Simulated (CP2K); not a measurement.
**BLYP-D3(BJ)/DZVP-MOLOPT-SR-GTH (core potential) run of Si2NH7 (SMILES [SiH3]N[SiH3])**

Aim: the energy change on altering one bond length of Si2NH7 at BLYP-D3(BJ)/DZVP-MOLOPT-SR-GTH (core potential), from 2 runs. 

Program for the calculation: CP2K 2026.2.

1 further run of the same task is left out (set aside as unsound or not needed).

### Step 1. The system as given

Si2NH7 has 10 atoms, charge 0, and is taken as a singlet. SMILES: `[SiH3]N[SiH3]`. The coordinates come from a PBE0-D4/def2-TZVP relaxation.

Bond lengths: Si1–N2 1.726 Å, N2–Si3 1.726 Å, Si1–H4 1.484 Å, Si1–H5 1.490 Å, Si1–H6 1.488 Å, N2–H7 1.011 Å, Si3–H8 1.484 Å, Si3–H9 1.488 Å, Si3–H10 1.490 Å. Some angles: Si1–N2–Si3 128.9°, Si1–N2–H7 115.5°, Si3–N2–H7 115.5°, N2–Si1–H4 107.4°, N2–Si1–H5 112.6°, N2–Si1–H6 110.9°, N2–Si3–H8 107.4°, N2–Si3–H9 110.9°, N2–Si3–H10 112.6°, H4–Si1–H5 109.0°.

### Step 2. A single-point energy at BLYP-D3(BJ)/DZVP-MOLOPT-SR-GTH (core potential)

mol.inp

```
&GLOBAL
  PROJECT_NAME mol
  RUN_TYPE ENERGY
  PRINT_LEVEL MEDIUM
&END
&FORCE_EVAL
  METHOD QS
  &DFT
    BASIS_SET_FILE_NAME BASIS_MOLOPT
    POTENTIAL_FILE_NAME GTH_POTENTIALS
    CHARGE 0
    MULTIPLICITY 1
    ! Quickstep
    &QS
      METHOD GPW
      EPS_DEFAULT 1.0E-10
    &END
    &MGRID
      CUTOFF 400
      REL_CUTOFF 50
      NGRIDS 4
    &END
    &POISSON
      PERIODIC NONE
      POISSON_SOLVER MULTIPOLE
    &END
    &SCF
      SCF_GUESS ATOMIC
      EPS_SCF 1.0E-06
      MAX_SCF 30
      &OT ON
        MINIMIZER DIIS
        PRECONDITIONER FULL_ALL
      &END
      &OUTER_SCF
        EPS_SCF 1.0E-06
        MAX_SCF 5
      &END
    &END
    &XC
      &XC_FUNCTIONAL BLYP
      &END
      &VDW_POTENTIAL
        POTENTIAL_TYPE PAIR_POTENTIAL
        &PAIR_POTENTIAL
          TYPE DFTD3(BJ)
          PARAMETER_FILE_NAME dftd3.dat
          REFERENCE_FUNCTIONAL BLYP
          R_CUTOFF 15
        &END
      &END
    &END
    &PRINT
      &MOMENTS
        PERIODIC F
        REFERENCE COM
        MAX_MOMENT 1
      &END
      &MO_CUBES
        NLUMO 5
        NHOMO -1
        WRITE_CUBE F
      &END
      &HIRSHFELD OFF
      &END
    &END
  &END
  ! structure
  &SUBSYS
    &CELL
      ABC [angstrom] 11.7 10.7 11.2
      PERIODIC NONE
    &END
    &COORD
      UNIT bohr
      Si    -1.9706064     1.4331494    -1.6629401
      N      0.2267482     0.9456379     0.6966853
      Si     1.8818460    -1.7673853     1.4274802
      H     -2.5957467    -1.0719660    -2.7556742
      H     -1.0058634     3.1092798    -3.7087576
      H     -4.2977663     2.6334467    -0.6357795
      H      0.6840620     2.4893173     1.7252066
      H      0.7617297    -3.8593688    -0.0656491
      H      1.6955379    -2.3489674     4.1731200
      H      4.6200591    -1.5631437     0.8063083
    &END
    &TOPOLOGY
      &CENTER_COORDINATES
      &END
    &END
    &KIND Si
      BASIS_SET DZVP-MOLOPT-SR-GTH-q4
      POTENTIAL GTH-BLYP-q4
    &END
    &KIND N
      BASIS_SET DZVP-MOLOPT-SR-GTH-q5
      POTENTIAL GTH-BLYP-q5
    &END
    &KIND H
      BASIS_SET DZVP-MOLOPT-SR-GTH-q1
      POTENTIAL GTH-BLYP-q1
    &END
  &END
&END
```

Launch:

```sh
$ OMP_NUM_THREADS=1 cp2k.psmp -i mol.inp -o mol.out
```

The program printed:

```text
CP2K| version string:                                       CP2K version 2026.2
[...]
 GLOBAL| Method name                                                        CP2K
[...]
 GLOBAL| Run type                                                         ENERGY
[...]
 DFT| Spin restricted Kohn-Sham (RKS) calculation                            RKS
 DFT| Multiplicity                                                             1
[...]
 DFT| Charge                                                                   0
[...]
 FUNCTIONAL| BECKE88:
 FUNCTIONAL| LYP:
[...]
 QS| Method:                                                                 GPW
[...]
 QS| Density cutoff [a.u.]:                                                200.0
[...]
 QS| Relative density cutoff [a.u.]:                                        25.0
[...]
                             - Atoms:                                         10
[...]
                             - Spherical basis functions:                     74
[...]
 Number of electrons:                                                         20
[...]
     1 OT DIIS     0.15E+00    3.8     0.21269783       -19.6393429737 -1.96E+01
[...]
    27 OT DIIS     0.15E+00    4.8     0.00000089       -21.8981351165 -8.62E-11
  *** SCF run converged in    27 steps ***
[...]
  Overlap energy of the core charge distribution:               0.00000014886793
  Self energy of the core charge distribution:                -55.32070695492992
  Core Hamiltonian energy:                                     15.43863869283336
  Hartree energy:                                              25.42210588315105
  Exchange-correlation energy:                                 -7.42217334357319
  Dispersion energy:                                           -0.01599954283520
  Total energy:                                               -21.89813511648596
[...]
                     Mulliken Population Analysis
 #  Atom  Element  Kind  Atomic population                           Net charge
       1     Si       1          3.986905                              0.013095
       2     N        2          5.337879                             -0.337879
       3     Si       1          3.986758                              0.013242
       4     H        3          0.968383                              0.031617
       5     H        3          0.966340                              0.033660
       6     H        3          0.966471                              0.033529
       7     H        3          0.886215                              0.113785
       8     H        3          0.968432                              0.031568
       9     H        3          0.966385                              0.033615
      10     H        3          0.966232                              0.033768
 # Total charge                             20.000000                 -0.000000
[...]
  Dipole moment [Debye]
    X=  0.2116251E+00 Y=  0.6697086E+00 Z=  0.4341154E+00  Total=      0.8256822
[...]
 HOMO - LUMO gap [eV] :    5.663551
 ENERGY| Total FORCE_EVAL ( QS ) energy [hartree]            -21.898135116485964
[...]
```

Run time: 2 min. Hardware: 1 thread of Intel Xeon at 2.70GHz, shared host; peak memory 1.1 GiB.

### Step 3. The distorted shape at the same level

job.inp

```
&global
  project_name job
  run_type ENERGY
  print_level MEDIUM
&end

&force_eval
  method QS
  &dft
    basis_set_file_name BASIS_MOLOPT
    potential_file_name GTH_POTENTIALS
    &qs
      method GPW
      eps_default 1.0E-10
    &end
    &mgrid
      cutoff 400
      rel_cutoff 50
      ngrids 4
    &end
    &poisson
      periodic NONE
      poisson_solver MULTIPOLE
    &end
    &scf
      scf_guess ATOMIC
      eps_scf 1.0E-06
      max_scf 150
      added_mos 5
      &diagonalization
        algorithm STANDARD
      &end
      &mixing
        method BROYDEN_MIXING
        alpha 0.3
        nbuffer 8
      &end
    &end
    &xc
      &xc_functional BLYP
      &end
      &vdw_potential
        potential_type PAIR_POTENTIAL
        &pair_potential
          type DFTD3(BJ)
          parameter_file_name dftd3.dat
          reference_functional BLYP
          r_cutoff 15
        &end
      &end
    &end
    &print
      &moments
        periodic F
        reference COM
        max_moment 1
      &end
      &mo ON
        energies T
        occupation_numbers T
        ndigits 6
        &each
          qs_scf 0
        &end
        add_last NUMERIC
      &end
      &hirshfeld OFF
      &end
    &end
  &end
  &subsys
    &cell
      abc 11.7 10.7 12.9
      periodic NONE
    &end
    &coord
      Si    -0.924489     1.127710    -2.623546
      N      0.238301     0.869730    -1.374886
      Si     1.114141    -0.565940    -0.988166
      H     -1.255299    -0.197940    -3.201796
      H     -0.413969     2.014680    -3.706146
      H     -2.155969     1.762880    -2.079996
      H      0.480301     1.686610    -0.830616
      H      0.521401    -1.672970    -1.778296
      H      0.897240    -1.243020     2.208320
      H      2.563141    -0.457860    -1.316876
    &end
    &topology
      &center_coordinates
      &end
    &end
    &kind Si
      basis_set DZVP-MOLOPT-SR-GTH-q4
      potential GTH-BLYP-q4
    &end
    &kind N
      basis_set DZVP-MOLOPT-SR-GTH-q5
      potential GTH-BLYP-q5
    &end
    &kind H
      basis_set DZVP-MOLOPT-SR-GTH-q1
      potential GTH-BLYP-q1
    &end
  &end
&end
```

Launch:

```sh
$ OMP_NUM_THREADS=1 cp2k.psmp job.inp > job.out
```

The program printed, cut to the lines that bear on the results:

```text
CP2K| version string:                                       CP2K version 2026.2
[...]
 GLOBAL| Method name                                                        CP2K
[...]
 GLOBAL| Run type                                                         ENERGY
[...]
 DFT| Spin restricted Kohn-Sham (RKS) calculation                            RKS
 DFT| Multiplicity                                                             1
[...]
 DFT| Charge                                                                   0
[...]
 FUNCTIONAL| BECKE88:
 FUNCTIONAL| LYP:
[...]
 QS| Method:                                                                 GPW
[...]
 QS| Density cutoff [a.u.]:                                                200.0
[...]
 QS| Relative density cutoff [a.u.]:                                        25.0
[...]
                             - Atoms:                                         10
[...]
                             - Spherical basis functions:                     74
[...]
 Number of electrons:                                                         20
[...]
     1 NoMix/Diag. 0.30E+00    6.4     1.16397633       -20.8634035245 -2.09E+01
[...]
    22 Broy./Diag. 0.30E+00   11.3     0.00000069       -21.7124696649 -2.76E-06
  *** SCF run converged in    22 steps ***
[...]
  Overlap energy of the core charge distribution:               0.00000014047875
  Self energy of the core charge distribution:                -55.32070695492992
  Core Hamiltonian energy:                                     15.39678093197633
  Hartree energy:                                              25.53978994128867
  Exchange-correlation energy:                                 -7.31172485356750
  Dispersion energy:                                           -0.01660887017079
  Total energy:                                               -21.71246966492445
[...]
                     Mulliken Population Analysis
 #  Atom  Element  Kind  Atomic population                           Net charge
       1     Si       1          3.977003                              0.022997
       2     N        2          5.322363                             -0.322363
       3     Si       1          4.080195                             -0.080195
[...]
  Dipole moment [Debye]
    X=  0.1259561E-01 Y=  0.9678303E+00 Z=  0.3557189E+00  Total=      1.0312081
 ENERGY| Total FORCE_EVAL ( QS ) energy [hartree]            -21.712469664924452
[...]
```

It took 4.7 min on 1 thread of Intel Xeon at 2.70GHz, shared host; peak memory 2.2 GiB.

### Step 4. Results

Level: BLYP-D3(BJ)/DZVP-MOLOPT-SR-GTH (core potential).

| quantity | value |
| --- | --- |
| first shape: total energy | -21.89814 Eh |
| first shape: dipole moment | 0.83 D |
| first shape: HOMO energy | -6.00 eV |
| first shape: LUMO energy | -0.34 eV |
| first shape: HOMO–LUMO gap | 5.66 eV |
| first shape: dispersion energy | -42.01 kJ/mol |
| distorted shape: total energy | -21.71247 Eh |
| distorted shape: dipole moment | 1.03 D |
| distorted shape: HOMO energy | -4.42 eV |
| distorted shape: LUMO energy | -2.85 eV |
| distorted shape: HOMO–LUMO gap | 1.57 eV |
| distorted shape: dispersion energy | -43.61 kJ/mol |
| energy change with the Si3–H9 bond stretched from 1.488 to 3.275 Å | 5.052 eV |

**Reading.** One bond (distorted shape) is far stretched, which a spin-restricted single reference describes badly; a broken-symmetry solution may lie lower. With the Si3–H9 bond stretched from 1.488 to 3.275 Å the energy rises by 5.05 eV (487 kJ/mol). The first shape isn't relaxed at this level, so the change isn't measured from a minimum. A restricted reference can't describe the breaking bond well at this length.
